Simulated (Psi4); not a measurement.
# C4H10O (SMILES CCCOC) at B3LYP/def2-SVP

Aim: the vertical singlet–triplet gap of C4H10O at B3LYP/def2-SVP, from 2 runs. 

Program for the calculation: Psi4 1.11.

3 further runs of the same task are left out: 3 set aside as unsound or not needed.

## (1) The system as given

C4H10O: 15 atoms, total charge 0, spin state singlet. SMILES: `CCCOC`. The coordinates come from a PBE0-D4/def2-TZVP relaxation. This is one conformer, not always the lowest.

Bond lengths: C1–C2 1.519 Å, C2–C3 1.511 Å, C3–O4 1.405 Å, O4–C5 1.398 Å, C1–H6 1.094 Å, C1–H7 1.092 Å, C1–H8 1.091 Å, C2–H9 1.095 Å, C2–H10 1.095 Å, C3–H11 1.101 Å, C3–H12 1.103 Å, C5–H13 1.090 Å, C5–H14 1.100 Å, C5–H15 1.100 Å. Some angles: C1–C2–C3 113.1°, C2–C3–O4 109.3°, C3–O4–C5 112.5°, C1–C2–H9 110.3°, C1–C2–H10 110.2°, C3–C2–H9 107.9°, C3–C2–H10 108.5°, C2–C1–H6 111.0°, C2–C1–H7 111.3°, C2–C1–H8 110.8°.

## (2) Energy and gradient at B3LYP/def2-SVP

File job.py:

```python
import psi4

psi4.set_memory(1600000000)
psi4.set_num_threads(1)
psi4.set_output_file('output.dat', False)

molecule = psi4.geometry("""
C     -1.590400    -0.737100    -1.038200
C     -0.374800    -1.300100    -0.322500
C      0.668700    -0.252100    -0.013200
O      0.125100     0.699600     0.865900
C      1.027900     1.722200     1.172200
H     -1.307900    -0.284600    -1.993300
H     -2.325800    -1.517900    -1.244000
H     -2.072400     0.033100    -0.434200
H      0.098500    -2.077200    -0.931700
H     -0.676600    -1.776600     0.615800
H      1.557900    -0.717300     0.440900
H      0.998400     0.242400    -0.942500
H      0.529400     2.412500     1.853400
H      1.931600     1.331000     1.661600
H      1.336500     2.272200     0.271500
units angstrom
symmetry c1
no_reorient
no_com
""")

psi4.set_options({
    'basis': 'def2-SVP',
    'reference': 'rks',
    'puream': True,
    'e_convergence': 1e-09,
    'd_convergence': 1e-08,
    'scf_type': 'pk',
    'dft_radial_points': 99,
    'dft_spherical_points': 590,
})

e_tot, wfn = psi4.gradient('b3lyp', molecule=molecule, return_wfn=True)
psi4.oeprop(wfn, 'MAYER_INDICES', 'DIPOLE', 'MULLIKEN_CHARGES')
print('gradient / Eh bohr^-1')
print(e_tot.np.round(6))
print(f'energy = {wfn.energy():.10f} Eh')
```

On the command line:

```console
$ python job.py
```

output.dat:

```text
[...]
  Running in c1 symmetry.
[...]
  Nuclear repulsion =  192.703048755829911
[...]
  Multiplicity = 1
[...]
  Nalpha       = 21
  Nbeta        = 21
[...]
    Number of basis functions: 120
[...]
   @RKS iter   1:  -233.04850782305112   -1.79930e-01   7.42640e-03 ADIIS/DIIS
[...]
   @RKS iter  11:  -233.48599172206048   -3.20313e-11   5.98870e-09 DIIS
[...]
    Orbital Energies [Eh]
    ---------------------
    Doubly Occupied:
       1A    -19.128375     2A    -10.226594     3A    -10.224754
       4A    -10.178145     5A    -10.169159     6A     -1.025452
       7A     -0.778078     8A     -0.695118     9A     -0.641843
      10A     -0.575705    11A     -0.494203    12A     -0.481982
      13A     -0.458635    14A     -0.428614    15A     -0.409182
      16A     -0.392396    17A     -0.353893    18A     -0.340498
      19A     -0.336924    20A     -0.313365    21A     -0.255569
[...]
  @RKS Final Energy:  -233.48599172206048
   => Energetics <=
    Nuclear Repulsion Energy =            192.7030487558299114
    One-Electron Energy =                -696.7674999287262381
    Two-Electron Energy =                 298.1250365608701145
    DFT Exchange-Correlation Energy =     -27.5465771100342494
    Empirical Dispersion Energy =           0.0000000000000000
    VV10 Nonlocal Energy =                  0.0000000000000000
    Total Energy =                       -233.4859917220604757
[...]
  -Total Gradient:
     Atom            X                  Y                   Z
    ------   -----------------  -----------------  -----------------
       1       -0.000090868956     0.001454736159    -0.000455118379
       2        0.000233957102    -0.000976752723     0.001685498790
       3        0.003384643390    -0.000655754615    -0.003163835072
       4        0.000631283836    -0.000597064975    -0.000591485680
       5        0.005148432572     0.003040671342    -0.000072027896
       6       -0.001137635725    -0.002630509369     0.005501052159
       7        0.004522341560     0.004250378817     0.001424609118
       8        0.002539568845    -0.004511738600    -0.003354801994
       9       -0.002409257220     0.004654877417     0.003160853662
      10        0.001403247160     0.002688455531    -0.005110958258
      11       -0.005383802854     0.002737920950    -0.001675100570
      12       -0.002590619786    -0.001838306411     0.005157938136
[...]
 Multipole Moments:
 ------------------------------------------------------------------------------------
     Multipole            Electronic (a.u.)      Nuclear  (a.u.)        Total (a.u.)
 ------------------------------------------------------------------------------------
 L = 1.  Multiply by 2.5417464519 to convert [e a0] to [Debye]
 Dipole X            :          1.4341783           -1.0227198            0.4114585
 Dipole Y            :         -3.9572681            3.9907236            0.0334555
 Dipole Z            :         -9.6095448            9.4760317           -0.1335132
 Magnitude           :                                                    0.4338700
[...]
  Mulliken Charges: (a.u.)
   Center  Symbol    Alpha    Beta     Spin     Total
       1     C     2.99674  2.99674  0.00000  0.00652
       2     C     2.99666  2.99666  0.00000  0.00667
       3     C     2.89933  2.89933  0.00000  0.20134
       4     O     4.19549  4.19549  0.00000 -0.39098
       5     C     2.89816  2.89816  0.00000  0.20368
       6     H     0.50138  0.50138  0.00000 -0.00275
       7     H     0.49735  0.49735  0.00000  0.00531
       8     H     0.48930  0.48930  0.00000  0.02141
       9     H     0.50343  0.50343  0.00000 -0.00687
      10     H     0.49771  0.49771  0.00000  0.00458
      11     H     0.51004  0.51004  0.00000 -0.02008
[...]
```

The script printed:

```text
gradient / Eh bohr^-1
[[-9.100e-05  1.455e-03 -4.550e-04]
 [ 2.340e-04 -9.770e-04  1.685e-03]
 [ 3.385e-03 -6.560e-04 -3.164e-03]
 [ 6.310e-04 -5.970e-04 -5.910e-04]
 [ 5.148e-03  3.041e-03 -7.200e-05]
 [-1.138e-03 -2.631e-03  5.501e-03]
 [ 4.522e-03  4.250e-03  1.425e-03]
 [ 2.540e-03 -4.512e-03 -3.355e-03]
 [-2.409e-03  4.655e-03  3.161e-03]
 [ 1.403e-03  2.688e-03 -5.111e-03]
 [-5.384e-03  2.738e-03 -1.675e-03]
 [-2.591e-03 -1.838e-03  5.158e-03]
 [ 2.102e-03 -4.811e-03 -4.172e-03]
 [-5.750e-03  1.121e-03 -2.841e-03]
 [-2.604e-03 -3.931e-03  4.501e-03]]
energy = -233.4859917221 Eh
```

Wall time 44 s (1 thread of Intel Xeon 6975P-C (Granite Rapids), shared host); peak memory 0.78 GiB.

## (3) The triplet at the same level

File input.in:

```
memory 1.6 GB

molecule {
  0 3
  C
  C 1 1.518841
  C 2 1.510915 1 113.08561
  O 3 1.405009 2 109.31168 1 62.89328
  C 4 1.398062 3 112.50042 2 -178.55338
  H 1 1.093974 2 110.9801 3 60.19633
  H 1 1.092161 6 107.76271 2 -122.05543
  H 1 1.091031 7 108.15142 6 116.26489
  H 2 1.094999 3 107.91572 4 -174.82707
  H 2 1.09478 9 106.68421 3 -116.39212
  H 3 1.101496 4 109.90492 5 60.10278
  H 3 1.103101 11 107.17847 4 119.30249
  H 5 1.090436 4 107.73981 3 179.94945
  H 5 1.099647 13 108.83703 4 -121.15466
  H 5 1.099543 13 108.86759 14 -117.69805
  symmetry c1
  no_reorient
  no_com
}

set basis def2-SVP
set reference uks
set puream true
set e_convergence 1e-09
set d_convergence 1e-08
set scf_type pk
set dft_radial_points 99
set dft_spherical_points 590
set maxiter 200

e = gradient('b3lyp')
print_variables()
```

On the command line:

```console
$ psi4 input.in input.out -n 1
```

input.out:

```text
[...]
  Running in c1 symmetry.
[...]
  Nuclear repulsion =  192.703046988650556
[...]
  Multiplicity = 3
[...]
  Nalpha       = 22
  Nbeta        = 20
[...]
    Number of basis functions: 120
[...]
   @UKS iter   1:  -232.74418469364090    1.24394e-01   7.46797e-03 ADIIS/DIIS
[...]
   @UKS iter  18:  -233.21003113530082   -6.28120e-12   4.68323e-09 DIIS
[...]
   @S^2 Observed:                2.004189369E+00
[...]
    Orbital Energies [Eh]
    ---------------------
    Alpha Occupied:
       1A    -19.305980     2A    -10.257607     3A    -10.256656
       4A    -10.195601     5A    -10.181550     6A     -1.162136
       7A     -0.818502     8A     -0.740952     9A     -0.686513
      10A     -0.614836    11A     -0.576036    12A     -0.565481
      13A     -0.520265    14A     -0.462651    15A     -0.441168
      16A     -0.420536    17A     -0.408421    18A     -0.391123
      19A     -0.362295    20A     -0.359210    21A     -0.351572
      22A     -0.009251
    Alpha Virtual:
      23A      0.060186    24A      0.077031    25A      0.079333
[...]
  @UKS Final Energy:  -233.21003113530082
   => Energetics <=
    Nuclear Repulsion Energy =            192.7030469886505557
    One-Electron Energy =                -694.5963114027590564
    Two-Electron Energy =                 296.1127653431865951
    DFT Exchange-Correlation Energy =     -27.4295320643789253
    Empirical Dispersion Energy =           0.0000000000000000
    VV10 Nonlocal Energy =                  0.0000000000000000
    Total Energy =                       -233.2100311353008237
[...]
 Multipole Moments:
 ------------------------------------------------------------------------------------
     Multipole            Electronic (a.u.)      Nuclear  (a.u.)        Total (a.u.)
 ------------------------------------------------------------------------------------
 L = 1.  Multiply by 2.5417464519 to convert [e a0] to [Debye]
 Dipole X            :          2.2952038           -1.9754746            0.3197292
 Dipole Y            :         -0.5260726            0.5210532           -0.0050194
 Dipole Z            :          0.4185161           -0.5493391           -0.1308230
 Magnitude           :                                                    0.3454948
[...]
  -Total Gradient:
     Atom            X                  Y                   Z
    ------   -----------------  -----------------  -----------------
       1        0.003023551981    -0.001613951881     0.000986086213
       2       -0.007169704295     0.008082827134     0.000649249574
       3       -0.001412522124    -0.057200845201     0.030246953909
       4        0.020615322366     0.007042173922    -0.016107998377
       5       -0.038074673584     0.038129419070     0.006173479168
       6        0.003493714654     0.003026890354     0.002348259971
       7       -0.000109090991    -0.008490386257     0.002892159952
       8       -0.005648540334     0.004199932869     0.003070856172
       9        0.009812025144    -0.004834408032    -0.004235172665
      10       -0.002755636550    -0.003894067018    -0.002179820178
      11       -0.007543400002     0.012136118471    -0.024179660422
      12        0.007410839260     0.020969236203     0.003698010088
[...]
```

Run time: 74 s. Hardware: 1 thread of Intel Xeon 6975P-C (Granite Rapids), shared host; peak memory 0.79 GiB.

## (4) Summary of results

At B3LYP/def2-SVP:

```
                                        quantity          value
                           singlet: total energy  -233.48599 Eh
                          singlet: dipole moment         1.10 D
                            singlet: HOMO energy       -6.95 eV
                            singlet: LUMO energy        1.55 eV
                          singlet: HOMO–LUMO gap        8.51 eV
               singlet: largest force on an atom     0.345 eV/Å
                           triplet: total energy  -233.21003 Eh
                          triplet: dipole moment         0.88 D
     triplet: HOMO energy (highest over α and β)       -0.25 eV
                                   triplet: ⟨S²⟩          2.004
               triplet: largest force on an atom     3.328 eV/Å
vertical energy of the triplet above the singlet       7.509 eV
```

**Reading.** At this shape the triplet lies 7.51 eV (725 kJ/mol) above the singlet. The largest force (singlet) is 0.34 eV/Å: the shape isn't a stationary point for this species at this level.
